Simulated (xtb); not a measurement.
C2H7N, charge -1, doublet, at the geometry of the source list (a state made from the parent by changing its charge; the spin is typed, not shown lowest); GFN0-xTB (xtb).

xtb was given this input:
```
$ xtb coord --gfn 0 --chrg -1 --uhf 1 --json

# file coord
$coord
      2.2482071705       0.3524339222       0.2517115198  c
     -0.0156847268       0.3756775536      -1.2863365730  n
     -2.2786317611      -0.1564693231       0.1585480219  c
      2.5668149951      -1.4518765815       1.2390934199  h
      2.0904150391       1.8404042728       1.6678722776  h
      3.8735606103       0.7496543536      -0.9433512814  h
      0.1585480219      -0.9170840883      -2.6973950703  h
     -2.2285540188      -1.9910154449       1.1404497162  h
     -3.9019065021      -0.1245329516      -1.1034110842  h
     -2.5127688279       1.3228082872       1.5730080261  h
$end
```

Task: Write the output that xtb gives for this input, abridged.

Result: 
```
   ID    Z sym.   atoms
    1    6 c      1, 3
    2    7 n      2
    3    1 h      4-10

           -------------------------------------------------
          |                Calculation Setup                |
           -------------------------------------------------

           -------------------------------------------------
          |                 G F N 0 - x T B                 |
           -------------------------------------------------

          ...................................................
          :                      SETUP                      :
          :.................................................:
          :  # basis functions                  26          :
          :  # atomic orbitals                  26          :
          :  # shells                           20          :
          :  # electrons                        21          :
          :  electronic temp.          300.0000000     K    :
          :  accuracy                    1.0000000          :
          :  -> integral cutoff          0.2500000E+02      :
          :  -> integral neglect         0.1000000E-07      :
          ...................................................

         :::::::::::::::::::::::::::::::::::::::::::::::::::::
         ::                     SUMMARY                     ::
         :::::::::::::::::::::::::::::::::::::::::::::::::::::
         :: total energy             -12.321175341413 Eh    ::
         :: gradient norm              0.024586597624 Eh/a0 ::
         :: HOMO-LUMO gap              0.022395595272 eV    ::
         ::.................................................::
         :: H0 energy                -11.303299359363 Eh    ::
         :: repulsion energy           0.152588517190 Eh    ::
         :: electrostat energy        -1.142693747711 Eh    ::
         :: -> Gsolv                   0.000000000000 Eh    ::
         ::    -> Gsasa                0.000000000000 Eh    ::
         ::    -> Gshift               0.000000000000 Eh    ::
         :: dispersion energy         -0.002281280906 Eh    ::
         :: short-range corr.         -0.025489470622 Eh    ::
         :: add. restraining           0.000000000000 Eh    ::
         :: total charge              -1.000000000000 e     ::
         :::::::::::::::::::::::::::::::::::::::::::::::::::::

           -------------------------------------------------
          |                Property Printout                |
[...]
      -------------------------------------------------------------
                  HL-Gap            0.0008230 Eh            0.0224 eV
             Fermi-level            0.0000000 Eh            0.0000 eV

     #   Z          covCN         q      C6AA      α(0)
     1   6 c        3.694     0.120    21.005     6.632
     2   7 n        2.675    -0.946    47.893    10.361
     3   6 c        3.694     0.120    21.005     6.632
     4   1 h        0.923    -0.095     5.402     3.635
     5   1 h        0.924    -0.065     4.472     3.307
     6   1 h        0.925    -0.096     5.433     3.645
     7   1 h        0.860     0.219     1.014     1.578
     8   1 h        0.923    -0.095     5.402     3.635
     9   1 h        0.925    -0.096     5.434     3.645
    10   1 h        0.925    -0.065     4.472     3.307

 Mol. C6AA /au·bohr⁶  :        936.085015
 Mol. C8AA /au·bohr⁸  :      17482.171568
 Mol. α(0) /au        :         46.377751

Wiberg/Mayer (AO) data.
largest (>0.10) Wiberg bond orders for each atom

 ---------------------------------------------------------------------------
     #   Z sym  total        # sym  WBO       # sym  WBO       # sym  WBO
 ---------------------------------------------------------------------------
     1   6 c    3.910 --     6 h    0.973     2 n    0.972     5 h    0.970
                             4 h    0.965
     2   7 n    2.940 --     1 c    0.972     3 c    0.972     7 h    0.943
     3   6 c    3.910 --     9 h    0.973     2 n    0.972    10 h    0.970
                             8 h    0.965
     4   1 h    1.017 --     1 c    0.965
     5   1 h    1.083 --     1 c    0.970
     6   1 h    1.033 --     1 c    0.973
     7   1 h    1.112 --     2 n    0.943
     8   1 h    1.017 --     3 c    0.965
     9   1 h    1.033 --     3 c    0.973
    10   1 h    1.083 --     3 c    0.970
 ---------------------------------------------------------------------------

Topologies differ in total number of bonds
Writing topology from bond orders to xtbtopo.mol

 dipole moment from electron density (au)
     X       Y       Z
   0.0496  -0.5514   0.6098  total (Debye):    2.094

           -------------------------------------------------
          | TOTAL ENERGY              -12.321175341413 Eh   |
          | GRADIENT NORM               0.024586597624 Eh/α |
          | HOMO-LUMO GAP               0.022395595272 eV   |
           -------------------------------------------------

normal termination of xtb
```
